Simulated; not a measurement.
Job for the program: R-BHLYP/def2-TZVPP on C4H6 (SMILES C=CC=C), 2S+1 = 1, a spin state set in the input, which need not be the lowest.

Input:
```yaml
crystal:
  periodic: [false, false, false]
  atoms:
    - {symbol: C, position_ang: [1.31117773, 1.12239499, 0.64543651]}
    - {symbol: C, position_ang: [0.50942740, 0.06452556, 0.51300781]}
    - {symbol: C, position_ang: [-0.50942740, -0.06452556, -0.51300781]}
    - {symbol: C, position_ang: [-1.31117773, -1.12239499, -0.64543651]}
    - {symbol: H, position_ang: [1.24251957, 1.96927258, -0.02755741]}
    - {symbol: H, position_ang: [2.05765087, 1.17571994, 1.42625252]}
    - {symbol: H, position_ang: [0.60442528, -0.76799251, 1.20474649]}
    - {symbol: H, position_ang: [-0.60442528, 0.76799251, -1.20474649]}
    - {symbol: H, position_ang: [-2.05765087, -1.17571994, -1.42625252]}
    - {symbol: H, position_ang: [-1.24251957, -1.96927258, 0.02755741]}
basis:
  gaussian:
    orbitals: def2-TZVPP
hamiltonian:
  xc: {name: BHLYP}
```

Output:

```
WARN dft: RAYON_NUM_THREADS=2 ignored (pool sized by the plan → 2); use --threads N
Functional definition: BHLYP
integrals: 0.10 GiB planned
1238 factors; their error is unknown
mean field: 1.02 GiB planned
mean field evaluation 1: about -4238.2745 eV, gradient 4.7e1 eV
mean field evaluation 2: about -4240.4128 eV, gradient 3.6e1 eV
mean field evaluation 4: about -4243.5647 eV, gradient 2.7e0 eV
mean field evaluation 8: about -4243.5830 eV, gradient 2.2e-2 eV
mean field evaluation 16: about -4243.6073 eV, gradient 6.2e-5 eV
mean field -4243.60728446 eV, -155.9496912836 hartree, gradient 4.8e-5 eV, S^2 0.000000; 0 other end points of the search recorded, 0 dependent functions left out
reference -4243.60745874 eV, -155.9496976881 hartree; 15, 15 occupied and 193, 193 virtual orbitals, 1238 factors
Total energy: -4243.60745874 eV, -155.9496976881 hartree
```

Self-consistency was reached.

Cost: about 2.7 core-seconds (a rough figure).
